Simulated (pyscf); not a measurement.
Four-centre exchange: H₂N–SiH₂–OH + InH₃ -> HO–SiH₂–NH–InH₂ + hydrogen (H₂)

Gas phase, singlet surface, charge 0. Bonds broken: N1–H3, In2–H10. Bonds formed: N1–In2, H3–H10. PySCF, gas phase, ωB97X-D3(BJ)/def2-SVP geometries.

Transition state (Å):

```xyz
12

N     -0.9628     0.1307    -0.1544
In     0.6604     1.2530    -1.2883
H     -1.3782     0.7577    -1.2818
H     -0.9614    -0.8691    -0.3572
H      1.7035     0.1376    -2.0536
H      0.7156     2.9157    -0.8949
O      0.9863     1.0049     1.4168
Si    -0.6532     0.5666     1.4813
H      1.3187     1.6893     2.0073
H     -1.2350     1.2189    -2.1899
H     -1.4285     1.7566     1.9293
H     -0.8441    -0.5648     2.4304
```

One imaginary mode, 1467i cm⁻¹; descent along it reached the two sides named, in the forms told below.

| bond | change | reactant side (Å) | saddle | product side |
|---|---|---|---|---|
| N1–H3 | breaks | 1.021 | 1.355 | 2.8 |
| In2–H10 | breaks | 1.733 | 2.099 | 3.0 |
| N1–In2 | forms | 2.386 | 2.276 | 2.122 |
| H3–H10 | forms | 3.0 | 1.029 | 0.762 |

Electronic energies relative to the separated reactants (kcal/mol):

```csv
level,barrier,reaction energy,reverse barrier
ωB97X-D3(BJ)/def2-TZVP,15.9,-7.6,23.5
PBE/def2-TZVP,16.3,-1.3,17.6
r²SCAN/def2-TZVP,14.8,-4.6,19.4
B3LYP-D3(BJ)/def2-TZVP,18.8,-2.5,21.3
PBE0-D3(BJ)/def2-TZVP,16.9,-2.1,19.0
M06-2X/def2-TZVP,15.6,-8.5,24.0
ωB97M-D3(BJ)/def2-TZVP,21.2,-1.5,22.7
HF/def2-TZVP,38.0,+3.6,34.3
```

With ωB97M-D3(BJ)/def2-TZVP energies and thermal terms (ideal gas, 1 atm, RRHO with modes under 100 cm⁻¹ raised to 100, one conformer, R ln 2 for chiral ones without a mode under 150 cm⁻¹), in kcal/mol:

| T (K) | ΔH‡ | ΔG‡ | ΔH | ΔG |
|---|---|---|---|---|
| 298 | 19.6 | 31.0 | -3.5 | -0.3 |
| 600 | 19.8 | 42.5 | -2.3 | +2.5 |
| 900 | 20.5 | 53.7 | -1.4 | +4.8 |
| 1200 | 21.3 | 64.7 | -0.8 | +6.8 |

On the reactant side the descent ends in an adduct with a In–N contact, 21.9 kcal/mol under the separated species and 37.7 kcal/mol under the saddle at ωB97X-D3(BJ)/def2-TZVP. On the product side the descent ends in a loose complex of H₂ with HO–SiH₂–NH–InH₂, 1.7 kcal/mol under the separated species and 25.2 kcal/mol under the saddle at ωB97X-D3(BJ)/def2-TZVP. What is counted as formed (In–N) is already present as a longer contact in the reactant adduct; forming that adduct is a step of its own. At the saddle there is also a short H–In contact that neither side keeps. HO–SiH₂–NH–InH₂ is closed into a four-membered ring by a dative In–O contact within the molecule; In and Si come close only because they face each other across that ring. This is the saddle that the search found; another between the same sides may lie lower. Elements past Kr carry the def2 core potentials, without spin-orbit coupling.
